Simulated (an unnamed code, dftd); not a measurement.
Reaction: HOCl (SMILES OCl) → OCl (SMILES [O]Cl, doublet) + H (doublet) (the H-O bond breaks)
Each species at its own B3LYP-D3(BJ)/def2-TZVP minimum (unnamed code).

Wanted: bond dissociation energy (enthalpy at 298 K, B3LYP-D3(BJ) rigid-rotor harmonic-oscillator terms), in kcal/mol. UHF or UKS for unpaired electrons; spin-orbit terms are left out. Correlated methods leave the cores frozen. Rows without X2C or -DK are non-relativistic. CBS(X,Y): correlation extrapolated as X^-3, Hartree-Fock from the larger set (Q,5: extrapolated as (X+1)exp(-9√X)). A bracket is a step between two methods taken in the basis named. Functionals run without relativity, which enters their misses. '+ core + X2C': CCSD(T) terms for core correlation (cc-pwCVTZ, 1s frozen past Ne) and scalar relativity (cc-pVTZ-DK). Where a partner has so few electrons that a lower coupled-cluster level is exact, that level stands in.

Compared with CCSD(T)/CBS(cc-pV(Q+d)Z,cc-pV(5+d)Z) + [CCSDT(Q) - CCSD(T)]/cc-pV(T+d)Z + [CCSDTQ - CCSDT(Q)]/cc-pV(D+d)Z + core + X2C (unnamed code): 95.1 kcal/mol.

Costs are rough ratios of core time, to one figure, on one kind of shared machine, summed over the single points of the molecules; atoms, geometries and frequencies are left out. The first row took roughly 5 core seconds; short runs hold start-up time.

```
level                                                     program  cost relative to the first row
-------------------------------------------------  --------------  ------------------------------
r2SCAN-D4/def2-TZVPD                              unnamed + dftd4                               1
r2SCANh-D4/def2-TZVPD                             unnamed + dftd4                               1
CCSD(T)/cc-pV(D+d)Z                                       unnamed                               2
CCSD(T)/CBS(cc-pV(T+d)Z,cc-pV(Q+d)Z)                      unnamed                              10
CCSD(T)/CBS(cc-pV(T+d)Z,cc-pV(Q+d)Z) + core + X2C         unnamed                              40
CCSDT(Q)/cc-pV(T+d)Z                                      unnamed                             100
CCSDTQ/cc-pV(D+d)Z                                        unnamed                             600
```

Question: Among the rows that cost no more than CCSD(T)/CBS(cc-pV(T+d)Z,cc-pV(Q+d)Z), which comes nearest?

Answer: CCSD(T)/CBS(cc-pV(T+d)Z,cc-pV(Q+d)Z).
| level | difference (kcal/mol) |
|---|---|
| r2SCAN-D4/def2-TZVPD | -6.8 |
| r2SCANh-D4/def2-TZVPD | -6.5 |
| CCSD(T)/cc-pV(D+d)Z | -4.3 |
| CCSD(T)/CBS(cc-pV(T+d)Z,cc-pV(Q+d)Z) | 0.9 |
| CCSD(T)/CBS(cc-pV(T+d)Z,cc-pV(Q+d)Z) + core + X2C | 0.9 |
| CCSDT(Q)/cc-pV(T+d)Z | -1.4 |
| CCSDTQ/cc-pV(D+d)Z | -4.5 |
